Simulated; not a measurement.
Job for the program: R-r2SCAN/def2-TZVPPD on CH4 (SMILES C). Files ending in .json are basis or fitting sets from the Basis Set Exchange.

Input:
```yaml
crystal:
  periodic: [false, false, false]
  atoms:
    - {symbol: C, position_ang: [0.08600622, 0.02345544, -0.02055014]}
    - {symbol: H, position_ang: [1.15752366, -0.17339939, 0.00099563]}
    - {symbol: H, position_ang: [-0.19272529, 0.62391864, 0.84378367]}
    - {symbol: H, position_ang: [-0.16274502, 0.56100141, -0.93448626]}
    - {symbol: H, position_ang: [-0.45702659, -0.92108159, 0.00033043]}
basis:
  gaussian:
    orbitals: def2-TZVPPD.json
hamiltonian:
  xc: {name: r2SCAN}
scf: {lower_state_search: off}
```

It printed:

```
WARN dft: RAYON_NUM_THREADS=1 ignored (pool sized by the plan → 1); use --threads N
Functional definition: r2SCAN
these checks for a lower state are left out or cut short: stability, starts, cluster_reference, orbital_swaps, neighbouring_geometries, increment
integrals: 0.01 GiB planned
410 factors; their error is unknown
mean field: 0.22 GiB planned
mean field evaluation 1: about -1096.0221 eV, gradient 5.2e1 eV
mean field evaluation 2: about -1093.1268 eV, gradient 5.8e1 eV
mean field evaluation 4: about -1102.1018 eV, gradient 1.8e-1 eV
mean field evaluation 8: about -1102.0855 eV, gradient 4.5e-1 eV
mean field evaluation 16: about -1102.0857 eV, gradient 6.5e-7 eV
mean field -1102.08571758 eV, -40.5009031004 hartree, gradient 6.4e-7 eV, S^2 0.000000; 0 other end points of the search recorded, 0 dependent functions left out
reference -1102.08572515 eV, -40.5009033786 hartree; 5, 5 occupied and 100, 100 virtual orbitals, 410 factors
Total energy: -1102.08572515 eV, -40.5009033786 hartree
Checks for a lower state left out: stability, starts, cluster_reference, orbital_swaps, neighbouring_geometries, increment
```

The calculation finished and met its thresholds.

Cost: around 1.0 core-seconds (rough).
